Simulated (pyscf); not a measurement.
cyclic CH₃F₃O₂Si₂ (SMILES FC(F)(F)[SiH]1O[SiH2]O1) + H atom (H•) -> cyclic H₄O₂Si₂ (SMILES O1[SiH2]O[SiH2]1) + trifluoromethyl (F–C•(F)–F) (substitution at Si; doublet surface; C–Si broken, H–Si formed). Single points on ωB97X-D3(BJ)/def2-SVP structures (PySCF, gas phase). Energies in kcal/mol from the separated reactants.

```csv
level,barrier,reaction energy
PBE/def2-TZVP,3.8,-9.7
r²SCAN/def2-TZVP,2.8,-11.8
B3LYP-D3(BJ)/def2-TZVP,6.7,-11.9
PBE0-D3(BJ)/def2-TZVP,[?],[?]
ωB97M-D3(BJ)/def2-TZVP,[?],-8.0
HF/def2-TZVP,26.0,-15.3
```

### Question
Fill in the missing entries.

### Answer

- PBE0-D3(BJ)/def2-TZVP, barrier: 7.0
- PBE0-D3(BJ)/def2-TZVP, reaction energy: -9.0
- ωB97M-D3(BJ)/def2-TZVP, barrier: 11.0

The functionals in the table span 8.2 kcal/mol in this barrier, from r²SCAN to ωB97M-D3(BJ)/def2-TZVP. On the reactant side the descent ends in a loose complex, 0.2 kcal/mol under the separated species and 10.9 kcal/mol under the saddle at ωB97X-D3(BJ)/def2-TZVP. On the product side the descent ends in a loose complex, 2.2 kcal/mol under the separated species and 20.8 kcal/mol under the saddle at ωB97X-D3(BJ)/def2-TZVP. Abstraction by the radical was not located in this set and often lies lower. Both cyclic molecules are four-membered Si–O–Si–O rings closed by Si–O bonds; the short Si···Si distance across the ring is not a dative bond. This is the saddle that the search found; another between the same sides may lie lower. The angle at the attacked Si is 68° (front-side attack).
